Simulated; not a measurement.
**AlPH₆: geometry optimisation**

Aim: relax AlPH₆ at this level.

Program: an electronic-structure code. Level of theory: RKS wB97X-V/def2-TZVP. These are calculated values, not measurements.

### Step 1. Where the work starts

SMILES `[AlH3-][PH3+]`, 8 atoms, charge 0, spin multiplicity 1.

Atoms are counted from 1 here; the program's logs count them from 0.

Bond lengths: Al1–P2 2.531 Å, Al1–H3 1.612 Å, Al1–H4 1.612 Å, Al1–H5 1.612 Å, P2–H6 1.430 Å, P2–H7 1.430 Å, P2–H8 1.430 Å. Angles: P2–Al1–H3 96.7°, P2–Al1–H4 96.6°, P2–Al1–H5 96.6°, H3–Al1–H4 118.7°, H3–Al1–H5 118.7°, H4–Al1–H5 118.7°, Al1–P2–H6 119.2°, Al1–P2–H7 119.4°, Al1–P2–H8 119.3°, H6–P2–H7 98.1°, H6–P2–H8 98.1°, H7–P2–H8 98.1°.

As a file:

```xyz
8
charge 0, multiplicity 1
Al   -0.4774    0.1687   -1.3699
P     0.3717   -0.1373    0.9949
H     0.0315   -1.2520   -1.9363
H    -2.0341    0.3369   -0.9865
H     0.3832    1.4896   -1.7059
H     0.1692    0.9074    1.9500
H     1.7688   -0.3447    1.2172
H    -0.1207   -1.2258    1.7805
```

### Step 2. Relaxation

File input.yaml:

```yaml
crystal:
  periodic: [false, false, false]
  atoms:
    - { symbol: Al, position_ang: [-0.477449, 0.168741, -1.36985] }
    - { symbol: P, position_ang: [0.371696, -0.137254, 0.994933] }
    - { symbol: H, position_ang: [0.031496, -1.252, -1.936263] }
    - { symbol: H, position_ang: [-2.034137, 0.336868, -0.98649] }
    - { symbol: H, position_ang: [0.383177, 1.48965, -1.7059] }
    - { symbol: H, position_ang: [0.169174, 0.907436, 1.949959] }
    - { symbol: H, position_ang: [1.76881, -0.344721, 1.217224] }
    - { symbol: H, position_ang: [-0.120667, -1.22582, 1.780486] }
basis:
  gaussian: { orbitals: def2-TZVP }
hamiltonian:
  xc: { name: wB97X-V }
output:
  forces: true
relax:
  f_tol: 0.003
  max_steps: 120
```

Run with:

```console
> dft run input.yaml --threads 1 --pin off --max-ram 2560MiB --backend cpu --events-out ev --progress --plain --runs-dir out
```

The program printed, cut to the lines that bear on the results:

```text
Warning: RAYON_NUM_THREADS=1 ignored (pool sized by the plan → 1); use --threads N
[...]
Functional definition: wB97X-V
[...]
      + integral(e_c_pw_opposite_spin*poly(b97_u_opposite, cos0, cos1)) + vv10(b, c)
793 factors; their error is unknown
287 factors; integrals over basis functions are off by at most 5.5e-7 eV
[...]
mean field -15980.74892475 eV, -587.2816908440 hartree, gradient 2.2e-5 eV, S^2 0.000000; 0 other end points of the search recorded, 0 dependent functions left out
[...]
reference -15980.74892244 eV, -587.2816907591 hartree; 17, 17 occupied and 93, 93 virtual orbitals, 793 factors
relax step   1: F+E_penalty+E_count = -15980.74892475 eV  Δ(F+E_penalty+E_count) = +0.000e0 eV  max|allowed force component| = 8.361e-1 eV/Å  Δτ_max = 0.0000 Å  (24 SCF iters, accepted)
[...]
relax step   3: F+E_penalty+E_count = -15980.77374808 eV  Δ(F+E_penalty+E_count) = -1.933e-3 eV  max|allowed force component| = 1.591e-2 eV/Å  Δτ_max = 0.0096 Å  (28 SCF iters, accepted)
[...]
relax step   4: F+E_penalty+E_count = -15980.77381563 eV  Δ(F+E_penalty+E_count) = -6.755e-5 eV  max|allowed force component| = 9.093e-4 eV/Å  Δτ_max = 0.0028 Å  (20 SCF iters, accepted)
793 factors; their error is unknown
287 factors; integrals over basis functions are off by at most 5.5e-7 eV
mean field -15980.77381563 eV, -587.2826055670 hartree, gradient 8.2e-5 eV, S^2 0.000000; 1 other end points of the search recorded, 0 dependent functions left out
[...]
reference -15980.77381333 eV, -587.2826054822 hartree; 17, 17 occupied and 93, 93 virtual orbitals, 793 factors
Total energy: -15980.77381333 eV, -587.2826054822 hartree
Atom 0 at    -0.474776     0.167926    -1.362324 Å, force    -0.000409     0.000323    -0.000009 eV/Å
Atom 1 at     0.377675    -0.139164     1.012743 Å, force    -0.000250     0.000208    -0.000909 eV/Å
Atom 2 at     0.023996    -1.236055    -1.932643 Å, force     0.000150    -0.000424     0.000706 eV/Å
Atom 3 at    -2.018095     0.336101    -0.994587 Å, force    -0.000122     0.000220     0.000139 eV/Å
Atom 4 at     0.373151     1.474825    -1.706337 Å, force     0.000478    -0.000093     0.000165 eV/Å
Atom 5 at     0.170451     0.896512     1.941426 Å, force    -0.000395     0.000304     0.000265 eV/Å
Atom 6 at     1.754835    -0.341502     1.214041 Å, force     0.000559     0.000195    -0.000178 eV/Å
Atom 7 at    -0.115139    -1.215743     1.771781 Å, force    -0.000011    -0.000732    -0.000178 eV/Å
Dipole moment:     0.303134    -0.109248     0.844349 e Å
```

Wall time 2 min (1 thread of Intel Xeon at 2.50GHz (Skylake/Cascade Lake), shared host); peak memory 0.26 GiB.

Step by step:

```tsv
step	energy from step 1 (eV)	largest force component (eV/Å)
1	0.0000	0.8361
2	-0.0229	0.2123
3	-0.0248	0.0159
4	-0.0249	0.0009
```

Bonds that changed most:

```tsv
bond	before (Å)	after (Å)	change (Å)
P2–H8	1.430	1.406	-0.023
P2–H6	1.430	1.406	-0.023
P2–H7	1.430	1.406	-0.023
Al1–H4	1.612	1.595	-0.017
Al1–H3	1.612	1.595	-0.017
Al1–H5	1.612	1.595	-0.017
Al1–P2	2.531	2.542	+0.011
```

### Step 3. Summary of results

```
             quantity      value
        energy gained  0.0249 eV
root mean square move    0.016 Å
        dipole moment     4.34 D
```

In words: Bond lengths: Al1–P2 2.542 Å, Al1–H3 1.595 Å, Al1–H4 1.595 Å, Al1–H5 1.595 Å, P2–H6 1.406 Å, P2–H7 1.406 Å, P2–H8 1.406 Å. Angles: P2–Al1–H3 97.1°, P2–Al1–H4 97.0°, P2–Al1–H5 97.0°, H3–Al1–H4 118.5°, H3–Al1–H5 118.5°, H4–Al1–H5 118.5°, Al1–P2–H6 118.6°, Al1–P2–H7 118.7°, Al1–P2–H8 118.6°, H6–P2–H7 99.0°, H6–P2–H8 99.0°, H7–P2–H8 99.0°. No frequencies were computed here.
